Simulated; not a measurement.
# Al2Zn: from a trial structure to a relaxed crystal

Theory: DFT PBE, scalar-relativistic, plane waves, PAW. Cutoff 420 eV, Γ-centred k mesh, Gaussian smearing, no spin polarisation in the final step.

Al2Zn was placed on the cubic Laves (C15) structure type (Fd-3m, No. 227), with Zn in place of Mg, Al in place of Cu, at a guessed volume.

```xyz
6
Lattice="0.0000 3.5988 3.5988 3.5988 0.0000 3.5988 3.5988 3.5988 0.0000" Properties=species:S:1:pos:R:3 pbc="T T T"
Al    4.4985    4.4985    4.4985
Al    4.4985    2.6991    2.6991
Al    2.6991    2.6991    4.4985
Al    2.6991    4.4985    2.6991
Zn    0.0000    0.0000    0.0000
Zn    1.7994    1.7994    1.7994
```

Cell and atoms relax at zero pressure; the relaxation can't lower the symmetry of the start. After a coarse first stage the cell is made exact in the group found at 0.06 Å.

The zero of energy is the elements' standard structures at the same level; no fitted shifts are applied.

Question: Describe the relaxed structure.

Answer: It keeps Fd-3m (No. 227). The result has the cubic Laves (C15) structure. Conventional cell: a = 7.535 Å. Around Al lie 6 Al at 2.66 Å and 6 Zn at 3.12 Å; around Zn lie 12 Al at 3.12 Å and 4 Zn at 3.26 Å.

Space group Fd-3m:1 (No. 227). a = 7.535 Å, b = 7.535 Å, c = 7.535 Å, α = 90.00°, β = 90.00°, γ = 90.00°
```
atom site symmetry x y z
  Al   16c      .-3m  0.1250  0.1250  0.1250
  Zn    8b      -43m  0.0000  0.0000  0.5000
```

Question: What are its volume, energy, density and gap?

Answer: The volume per atom is 17.83 Å³, the density is 3.71 g/cm³ and the energy over the elements is 0.23 eV/atom. The gap on the 10×10×10 mesh is 0 eV (a metal).

The final run used a 10×10×10 mesh on its 6-atom cell and 0.10 eV smearing. For metals, differences of a few meV/atom aren't resolved. Symmetry constrained the relaxation, so the result can be a saddle point. The steps took roughly 40 core-seconds in all.